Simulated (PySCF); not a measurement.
## Identify the compound

Molecular formula: C₄H₈O. Simulated spectra:

¹H NMR (300 MHz, computed): δ 3.99 (m, 1H), 2.04 (m, 2H), 1.82 (m, 2H), 1.52 (m, 1H), 1.25 (m, 1H), 0.53 (br s, 1H).

¹³C{¹H} NMR (computed): δ 68.6 (CH), 34.2 (CH2), 13.0 (CH2).

PySCF 2.14 calculation with GIAO PBE0/pcSseg-1 shieldings, structure optimised with PBE0-D3(BJ)/def2-SVP and spin–spin couplings from B3LYP/pcJ-1 (without the spin–dipole term); no solvent model, non-relativistic, averaged over atoms made equivalent by symmetry, fast rotation or ring inversion, single conformer.

Scale: ¹H (σ = 31.27 ppm), ¹³C (σ = 184.41 ppm) vs TMS (reference shieldings calculated alike).

Q: Which candidate is it?
A. CC(C)C=O
B. C=CCOC
C. OC1CCC1
D. COC1CC1
E. C=C(C)OC

A: C. 

- The formula gives 1 degree of unsaturation (1 ring in the answer).
- 3 carbon signals for 4 carbons: some carbons are equivalent by symmetry or fast rotation.
- Carbon types of the structure: 1 × CH, 3 × CH2, leaving 1 H on heteroatoms.
- δC 68.6: sp3 CH bonded to O; pulled downfield by the heteroatom.
- δC 34.2, 13.0: sp3 CH2 in a ring; a saturated carbon with 2 carbon neighbours and no heteroatom attached.
- δH 3.99: hydrogen on an sp3 CH bonded to O; its carbon carries O, hence the downfield position.
- δH 2.04, 1.82, 1.52, 1.25: hydrogen on an sp3 CH2 in a ring.
- δH 0.53: hydrogen on an alcohol oxygen; exchangeable, gas-phase position.
- The protons at 1.25 and 1.52 share a coupling of 12.1 Hz (geminal).

The others: CC(C)C=O would give 3 signals for carbon-bound and other non-exchanging H, not 5; COC1CC1 would give 4 signals for carbon-bound and other non-exchanging H, not 5; C=C(C)OC would give 4 carbon signals, not 3; C=CCOC would give 4 carbon signals, not 3.

The OH or NH signal is concentration- and solvent-dependent in practice; the value given is the gas-phase one. Splittings below 1 Hz are ignored in the labels, and close J values are merged. Couplings among chemically equivalent protons are left out too, so labels in AA′BB′ or AA′XX′ sets are apparent multiplicities. Unscaled 3J(H,H) at this level run about 10 % above measured values. Shifts are as computed. Against solution values, carbons near 30 ppm lie about +2 ppm off and those near 130 ppm about +5 ppm. Of 1211 compounds with measured shifts, 218 miss one by over three times the rms of a fit or turn the order of signals round; such compounds aren't used in these exercises. Couplings to exchangeable protons are dropped. 3J across rotatable bonds or in flexible rings reflects this conformer alone.

Wall time of the runs with 13 atoms in the input: PBE0/pcSseg-1 NMR shielding (5 runs), 8.4 to 19 s each; B3LYP/pcJ-1 indirect spin-spin coupling, 34 s. They ran on one thread of Arm Neoverse N1 (where recorded). This isn't a like-for-like benchmark. Some hosts were shared with other jobs, which can slow a run.
